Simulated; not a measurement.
Input for the program: R-CCSD(T)/aug-cc-pVDZ on CH3F (SMILES CF) with ghost functions, monomers drawn apart or pushed together.

Input:
```yaml
crystal:
  periodic: [false, false, false]
  atoms:
    - {symbol: C, position_ang: [0.12960631, -0.08811548, 3.73236023]}
    - {symbol: F, position_ang: [-0.51229394, 1.04689340, 3.24867386]}
    - {symbol: H, position_ang: [0.97880015, 0.22311763, 4.34198274]}
    - {symbol: H, position_ang: [-0.57729569, -0.66008672, 4.33468485]}
    - {symbol: H, position_ang: [0.47152335, -0.68377329, 2.88560410]}
basis:
  gaussian:
    orbitals: aug-cc-pVDZ
    ghost_atoms:
      - {symbol: C, position_ang: [0.00921336, -0.06723437, 0.19097256]}
      - {symbol: H, position_ang: [-0.35869810, 0.61287556, 0.95730673]}
      - {symbol: H, position_ang: [-0.43650266, -1.05181114, 0.33060710]}
      - {symbol: H, position_ang: [-0.25914949, 0.31170942, -0.79431912]}
      - {symbol: H, position_ang: [1.09373677, -0.14630387, 0.26221970]}
magnetization: {spin_polarized: false}
correlation: {method: ccsd_t, electrons: outside_noble_gas}
scf: {lower_state_search: off}
```

The head of its log:

```
WARN dft: RAYON_NUM_THREADS=1 ignored (pool sized by the plan → 1); use --threads N
Functional definition: HF
these checks for a lower state are left out or cut short: stability, starts, cluster_reference, orbital_swaps, neighbouring_geometries, increment
integrals: 0.26 GiB planned
1155 factors; integrals over basis functions are off by at most 9.6e-4 eV
mean field: 0.26 GiB planned
mean field evaluation 1: about -3783.0211 eV, gradient 2.0e1 eV
mean field evaluation 2: about -3783.0215 eV, gradient 2.0e1 eV
mean field evaluation 4: about -3783.9378 eV, gradient 2.4e0 eV
mean field evaluation 8: about -3783.9517 eV, gradient 3.3e-5 eV
mean field -3783.95166251 eV, -139.0576587428 hartree, gradient 1.2e-6 eV, S^2 0.000000; 0 other end points of the search recorded, 0 dependent functions left out
2 core orbitals not correlated
reference -3783.95166251 eV, -139.0576587428 hartree; 7, 7 occupied and 123, 123 virtual orbitals, 1155 factors
```

Q: Give the final energy of this run.

A: -139.4474 hartree (reference determinant -139.0577, T1 diagnostic 0.011).
